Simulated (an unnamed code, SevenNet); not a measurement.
Elastic constant C44 (GPa) of 26 elemental metals, computed with the machine-learned potential SevenNet-0 (trained on PBE and PBE+U data) and with r²SCAN (unnamed code, plane waves, PAW). The set holds measured phases with no doubt noted on the run or the magnetic state but for the caveats below. 3 more of the class have both values but aren't in it, for one of these reasons: built or high-temperature cells, doubts on the run or the magnetic state, unlike cells, values of zero, layered or molecular crystals. Solids without a value at one level (not run, failed, or a magnetic order lost), or held back for tests, aren't counted.

All rows, in order of the shift (worked out from unrounded values):

```tsv
solid	SevenNet-0	r²SCAN	shift (%)
bcc K	7.56	2.68	-65
fcc Pt	78.0	58.7	-25
fcc Sr	11.2	8.93	-20
fcc Pd	72.9	60.1	-17.5
bcc Li	9.64	11.3	+17.7
bcc Na	4.57	6.49	+42
fcc Al	24.1	40.4	+68
hcp Sc	13.6	23.6	+74
fcc Ca	9.49	17.4	+83
fcc Cu	50.2	93.7	+87
hcp Mg	10.9	22.2	+104
fcc Ag	21.3	45.7	+114
fcc Rh	90.5	197	+118
fcc Pb	7.29	17.1	+134
double-hcp La	4.08	12.3	+200
hcp Y	7.35	23.3	+217
fcc Ir	85.9	277	+222
hcp Zr	10.6	34.4	+224
hcp Tc	42.5	140	+230
hcp Ti	15.1	51.7	+241
hcp Be	49.5	178	+259
fcc Au	8.67	31.7	+265
hcp Re	37.4	164	+337
hcp Os	59.9	276	+360
hcp Zn	7.03	43.6	+519
hcp Cd	0.43	16.6	+3733
```

The shift from SevenNet-0 to r²SCAN has a median of +126 %, and eight in ten lie between -18.8 % and +349 %; r²SCAN is the larger in 22 of 26. Each level is at its own cell, so the shift holds the change of volume too.

The unnamed code's runs of these crystals have no spin polarisation. A magnetic state wasn't tried for fcc Pd, hcp Sc, fcc Pt, hcp Ti, hcp Y, fcc Rh with meta-GGA or hybrid levels, which favour moments.

Spin–orbit coupling is left out, also for the solids with elements from indium on (fcc Pt, hcp Os, double-hcp La, fcc Ir, hcp Re, fcc Pb, fcc Au); its size isn't shown.

Each level is taken at its own relaxed cell. The unnamed code's density-functional and Hartree–Fock values are scalar-relativistic unless marked +SOC, with PAW data made under PBE.
